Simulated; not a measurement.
Geometry (Å), basis aug-cc-pVTZ:
```xyz
4

C     -0.67247     0.01574    -0.02266
C      0.61859    -0.17101     0.20268
H     -1.14943     0.65548    -0.76887
H      1.47271     0.27619    -0.31121
```

Output of a run of the program:

```
WARN dft: RAYON_NUM_THREADS=1 ignored (pool sized by the plan → 1); use --threads N
Functional definition: HF
integrals: 0.04 GiB planned
186 factors; integrals over basis functions are off by at most 9.3e-1 eV
304 factors; integrals over basis functions are off by at most 6.1e-1 eV
mean field: 0.20 GiB planned
mean field evaluation 1: about -2086.7667 eV, gradient 1.4e1 eV
mean field evaluation 2: about -2088.1978 eV, gradient 4.8e0 eV
mean field evaluation 4: about -2088.4841 eV, gradient 6.1e-1 eV
mean field evaluation 8: about -2075.9684 eV, gradient 2.1e1 eV
mean field evaluation 16: about -2087.4235 eV, gradient 2.4e-1 eV
mean field evaluation 32: about -2088.0926 eV, gradient 2.0e0 eV
mean field -2088.49212565 eV, -76.7506699868 hartree, gradient 1.1e-6 eV, S^2 2.007788; 11 other end points of the search recorded, 0 dependent functions left out
2 core orbitals not correlated
reference -2088.49212565 eV, -76.7506699868 hartree; 6, 4 occupied and 130, 132 virtual orbitals, 304 factors
second order -7.06973734 eV of doubles, -0.00000000 eV of singles
Total energy: -2095.56186299 eV, -77.0104780422 hartree
```

Q: Write an input that produces this run.

A: One answer among several that fit: 
```yaml
crystal:
  periodic: [false, false, false]
  atoms:
    - {symbol: C, position_ang: [-0.67246682, 0.01573693, -0.02266366]}
    - {symbol: C, position_ang: [0.61858668, -0.17101379, 0.20267637]}
    - {symbol: H, position_ang: [-1.14942520, 0.65547605, -0.76887108]}
    - {symbol: H, position_ang: [1.47270601, 0.27618510, -0.31120519]}
basis:
  gaussian:
    orbitals: aug-cc-pVTZ
    fitting: {mean_field: def2-universal-jkfit, correlation: aug-cc-pVTZ-RIFIT.json}
magnetization: {spin_polarized: true, initial_magnetization: 2}
correlation: {method: mp2, electrons: outside_noble_gas}
``` A basis named .json is the Basis Set Exchange file of that set.

Keys are those of the program.
